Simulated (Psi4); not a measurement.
# MN15/def2-TZVPD (sweep point 3) run of CH2N2 (methanediimine)

Aim: the vertical ionisation energy of CH2N2 (methanediimine) at MN15/def2-TZVPD (sweep point 3), from 2 runs. 

The calculation is run with Psi4 1.11.

4 further runs of the same task are left out: 4 set aside as unsound or not needed.

## (1) Starting point

CH2N2: 5 atoms, total charge 0, spin state singlet. SMILES: `N=C=N`. Geometry: relaxed at PBE0-D4/def2-TZVP.

Bond lengths: N1–C2 1.217 Å, C2–N3 1.217 Å, N1–H4 1.010 Å, N3–H5 1.010 Å. Angles: N1–C2–N3 171.2°, C2–N1–H4 119.5°, C2–N3–H5 119.5°.

## (2) The energy at MN15/def2-TZVPD (sweep point 3)

File job.in:

```
memory 1600 MB

molecule molecule1 {
  0 1
  N     -2.31115395    -0.37246502    -0.06612152
  C     -0.01528788    -0.26384356    -0.14297668
  N      2.26260688    -0.46464586    -0.38733716
  H     -3.34092240     1.17644900    -0.49537281
  H      3.40477625    -0.07547566     1.09180817
  units au
  symmetry c1
}

set basis def2-TZVPD
set puream true
set scf_type pk
set dft_radial_points 99
set dft_spherical_points 590
set d_convergence 0.0001
set e_convergence 0.0001

result = energy('mn15')
print_variables()
```

Command:

```sh
$ psi4 job.in job.out -n 1
```

job.out:

```text
[...]
  Running in c1 symmetry.
[...]
  Nuclear repulsion =   60.379960346699470
[...]
  Multiplicity = 1
[...]
  Nalpha       = 11
  Nbeta        = 11
[...]
    Number of basis functions: 129
[...]
   @RKS iter   1:  -148.42564610106390   -3.29051e-01   6.11978e-03 DIIS/ADIIS
[...]
   @RKS iter   6:  -148.67077742729046   -9.11294e-06   8.73007e-06 DIIS
[...]
    Orbital Energies [Eh]
    ---------------------
    Doubly Occupied:
       1A    -14.110381     2A    -14.110352     3A    -10.152550
       4A     -1.011927     5A     -0.944252     6A     -0.639832
       7A     -0.595359     8A     -0.468745     9A     -0.461364
      10A     -0.333543    11A     -0.333022
[...]
  @RKS Final Energy:  -148.67077742729046
   => Energetics <=
    Nuclear Repulsion Energy =             60.3799603466994697
    One-Electron Energy =                -319.9670376076248317
    Two-Electron Energy =                 122.3053669376751458
    DFT Exchange-Correlation Energy =     -11.3890671040402331
    Empirical Dispersion Energy =           0.0000000000000000
    VV10 Nonlocal Energy =                  0.0000000000000000
    Total Energy =                       -148.6707774272904317
[...]
 Multipole Moments:
 ------------------------------------------------------------------------------------
     Multipole            Electronic (a.u.)      Nuclear  (a.u.)        Total (a.u.)
 ------------------------------------------------------------------------------------
 L = 1.  Multiply by 2.5417464519 to convert [e a0] to [Debye]
 Dipole X            :         -0.0111767            0.0505563            0.0393796
 Dipole Y            :         -0.1900991            0.8717852            0.6816861
 Dipole Z            :         -0.1030330            0.4722775            0.3692444
 Magnitude           :                                                    0.7762655
[...]
```

Wall time 50 s (1 thread of Intel Xeon at 2.70GHz, shared host); peak memory 0.87 GiB.

## (3) The doublet cation

File job.in:

```
memory 1.6 GB

molecule {
  1 2
  N     -2.31115395    -0.37246502    -0.06612152
  C     -0.01528788    -0.26384356    -0.14297668
  N      2.26260688    -0.46464586    -0.38733716
  H     -3.34092240     1.17644900    -0.49537281
  H      3.40477625    -0.07547566     1.09180817
  units bohr
  symmetry c1
}

set basis def2-TZVPD
set reference uks
set puream true
set scf_type pk
set dft_radial_points 99
set dft_spherical_points 590
set d_convergence 0.0001
set e_convergence 0.0001
set maxiter 100

energy('mn15')
```

Command:

```sh
$ psi4 -i job.in -o job.out -n 1
```

job.out:

```text
[...]
  Running in c1 symmetry.
[...]
  Nuclear repulsion =   60.379960346699470
[...]
  Multiplicity = 2
[...]
  Nalpha       = 11
  Nbeta        = 10
[...]
    Number of basis functions: 129
[...]
   @UKS iter   1:  -148.17629340266544   -7.96980e-02   3.75452e-03 DIIS/ADIIS
[...]
   @UKS iter   6:  -148.26768668294389   -4.63323e-05   7.10777e-05 DIIS
[...]
   @S^2 Observed:                7.837547429E-01
[...]
    Orbital Energies [Eh]
    ---------------------
    Alpha Occupied:
       1A    -14.462121     2A    -14.461327     3A    -10.462574
       4A     -1.336949     5A     -1.275399     6A     -0.952822
       7A     -0.911693     8A     -0.789569     9A     -0.778543
      10A     -0.682698    11A     -0.652673
    Alpha Virtual:
      12A     -0.245233    13A     -0.237791    14A     -0.162506
      15A     -0.099350    16A     -0.041109    17A     -0.033687
      18A     -0.022640    19A      0.000663    20A      0.001823
      21A      0.007746    22A      0.037494    23A      0.040829
      24A      0.063791    25A      0.099242    26A      0.110318
[...]
  @UKS Final Energy:  -148.26768668294389
   => Energetics <=
    Nuclear Repulsion Energy =             60.3799603466994697
    One-Electron Energy =                -312.9528379651002297
    Two-Electron Energy =                 115.4879143678161029
    DFT Exchange-Correlation Energy =     -11.1827234323592322
    Empirical Dispersion Energy =           0.0000000000000000
    VV10 Nonlocal Energy =                  0.0000000000000000
    Total Energy =                       -148.2676866829438893
[...]
 Multipole Moments:
 ------------------------------------------------------------------------------------
     Multipole            Electronic (a.u.)      Nuclear  (a.u.)        Total (a.u.)
 ------------------------------------------------------------------------------------
 L = 1.  Multiply by 2.5417464519 to convert [e a0] to [Debye]
 Dipole X            :         -0.0111443            0.0505563            0.0394120
 Dipole Y            :         -0.1059970            0.8717852            0.7657882
 Dipole Z            :         -0.0489237            0.4722775            0.4233538
 Magnitude           :                                                    0.8759071
[...]
```

Wall time 48 s (1 thread of Intel Xeon at 2.70GHz, shared host); peak memory 0.87 GiB.

## (4) Results

Level: MN15/def2-TZVPD (sweep point 3).

```
                                          quantity          value
                       singlet CH2N2: total energy  -148.67078 Eh
                      singlet CH2N2: dipole moment         1.97 D
                        singlet CH2N2: HOMO energy       -9.06 eV
                        singlet CH2N2: LUMO energy        1.08 eV
                      singlet CH2N2: HOMO–LUMO gap       10.14 eV
                      doublet cation: total energy  -148.26769 Eh
doublet cation: HOMO energy (highest over α and β)      -17.24 eV
 doublet cation: LUMO energy (lowest over α and β)      -12.81 eV
                              doublet cation: ⟨S²⟩          0.784
vertical ionisation energy (to the doublet cation)      10.969 eV
```

The vertical ionisation energy comes to 10.97 eV (253 kcal/mol). −ε(HOMO) before ionisation, 9.06 eV, is 1.91 eV below this ionisation energy.
